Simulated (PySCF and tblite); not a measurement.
Values are calculated unless marked as measured or tabulated.
# Conformer ensemble of 2-methoxyethanol, C3H8O2, numbered as in [CH3:1][O:2][CH2:3][CH2:4][OH:5]

The ensemble was built from 150 distance-geometry starts (ETKDG and KDG, MMFF94s, GFN2-xTB) and rests on GFN2-xTB geometries. Energies: B3LYP-D3(BJ)/pcSseg-1 (IEF-PCM, acetonitrile), with GFN2-xTB thermal terms (modes under about 100 cm⁻¹ blended into free rotors). Symmetry numbers and mirror images are counted. Conformers within 3 kcal/mol (GFN2-xTB free energy) were kept, 10 at most. GIAO shieldings: B3LYP/pcSseg-1 (IEF-PCM, acetonitrile). Couplings: B3LYP/6-31G* with pcJ-1 on H (gas phase; spin-dipole term only for pairs with B, N, F, Si or P). Couplings are for ¹H; a prime marks the second kind of pair between the same two sets of atoms. H–H couplings come out 0.1 to 0.9 Hz lower than with pcJ-1 on all atoms. Shifts are against TMS (¹H), TMS (¹³C) at the same level. Programs: PySCF with density fitting and tblite.

Torsions listed: C1–O2–C3–C4, O2–C3–C4–O5, C3–C4–O5–H5. Of a mirror pair one member is shown.

| conformer | shape | symmetry | E(GFN2) kcal/mol | E(DFT) kcal/mol | G(298.15 K) kcal/mol | weight % | dipole D |
| --- | --- | --- | --- | --- | --- | --- | --- |
| 1 | 179°, -63°, 51° | C1 (pair) | 0.00 | 0.00 | 0.00 | 71.5 | 2.91 |
| 2 | 80°, 58°, -40° | C1 (pair) | 0.37 | 0.78 | 0.83 | 17.7 | 2.91 |
| 3 | -178°, -177°, 62° | C1 (pair) | 1.59 | 1.85 | 1.55 | 5.3 | 2.70 |
| 4 | 180°, 180°, 180° | Cs | 2.58 | 2.38 | 2.33 | 1.4 | 0.34 |
| 5 | -70°, 82°, 60° | C1 (pair) | 1.50 | 2.32 | 2.41 | 1.2 | 2.34 |
| 6 | -74°, 86°, 178° | C1 (pair) | 2.42 | 2.76 | 2.60 | 0.9 | 2.31 |
| 7 | 73°, 173°, -60° | C1 (pair) | 1.12 | 2.70 | 2.63 | 0.8 | 0.50 |
| 8 | -72°, -169°, -59° | C1 (pair) | 1.67 | 2.93 | 2.79 | 0.6 | 2.98 |
| 9 | 74°, 173°, -178° | C1 (pair) | 2.55 | 3.29 | 2.98 | 0.5 | 2.77 |

Weights (%) against temperature:

```
 T (K)     1     2    3    4    5    6    7    8    9  S(mix) cal/mol/K
   200  86.2  11.4  1.5  0.3  0.2  0.1  0.1  0.1  0.0              2.35
   250  78.8  15.3  3.3  0.8  0.6  0.4  0.4  0.3  0.2              2.81
298.15  71.5  17.7  5.3  1.4  1.2  0.9  0.8  0.6  0.5              3.26
   350  64.2  19.2  7.2  2.2  2.0  1.6  1.5  1.2  0.9              3.69
   400  57.8  19.7  8.9  2.9  2.8  2.3  2.2  1.8  1.5              4.04
```

Averaged shifts at 298.15 K. ¹H: 4.06 (H4, 2H), 3.71 (H1, 3H), 3.66 (H3, 2H) ppm. ¹³C: 81.9 (C3), 68.8 (C4), 63.0 (C1) ppm.

Averaged couplings (Hz): ²J(H1,H1) -10.9, ²J(H3,H3) -9.7, ³J(H3,H4) 2.9, ³J(H3,H4′) 5.9, ²J(H4,H4) -11.7, ³J(H4,H5) 7.3.

Coordinates of conformer 1 (Å):

```xyz
13

C     1.942    0.048    0.386
O     0.559    0.124    0.609
C    -0.199    0.123   -0.583
C    -1.674    0.174   -0.189
O    -2.055   -0.966    0.532
H     2.416    0.049    1.365
H     2.299    0.907   -0.195
H     2.209   -0.872   -0.149
H     0.004   -0.792   -1.159
H     0.058    0.993   -1.206
H    -2.300    0.204   -1.083
H    -1.849    1.083    0.405
H    -1.417   -1.073    1.249
```

H on N, O and S are left out: they exchange, and hydrogen bonds move them by several ppm. Shifts are unscaled: against experiment ¹³C can be off by 15 ppm or more and ¹H by 0.8 ppm.

Search and properties took 2.2 min on 1 thread of INTEL XEON PLATINUM 8581C @ 2.30GHz, on a host shared with other jobs (rough), launched as `OMP_NUM_THREADS=1 python ens_run.py task.json out`.


Conformer gaps in pcSseg-1 on xTB geometries can be 2 kcal/mol off for S=O, P=O and other polar bonds.

Hardware: one thread of Intel Xeon Platinum 8581C. The machine was shared with other jobs.
